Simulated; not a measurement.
Zinc-blende HgSe, treated with r²SCAN (PAW).

Numerical settings: plane-wave cutoff 600 eV, 24×24×24 k mesh, Fermi–Dirac smearing 0.05 eV, finite displacements, scalar-relativistic PAW data made under PBE.

The cell has the measured lattice parameters. Conventional cell: a = 6.0850 Å, b = 6.0850 Å, c = 6.0850 Å, α = 90.00°, β = 90.00°, γ = 90.00°.

Harmonic phonon frequencies (cm⁻¹; i marks an imaginary mode; at Γ without the LO shift):

```tsv
q point	frequencies
Γ	0 0 0 130 130 130
X	13i 13i 101 178 178 178
L	___
```

Question: What belongs in the gaps?

Answer: 
- L, frequencies: 12 12 88 156 156 189

Note: the solid has no gap at this level, which affects its response; the cell isn't this level's own, so it is under some stress, which shifts stiffness and frequencies. Real HgSe is stable in the zinc-blende structure, so the small imaginary modes at X are a miss of this calculation, not a real instability; the lowest modes at L are similarly uncertain.
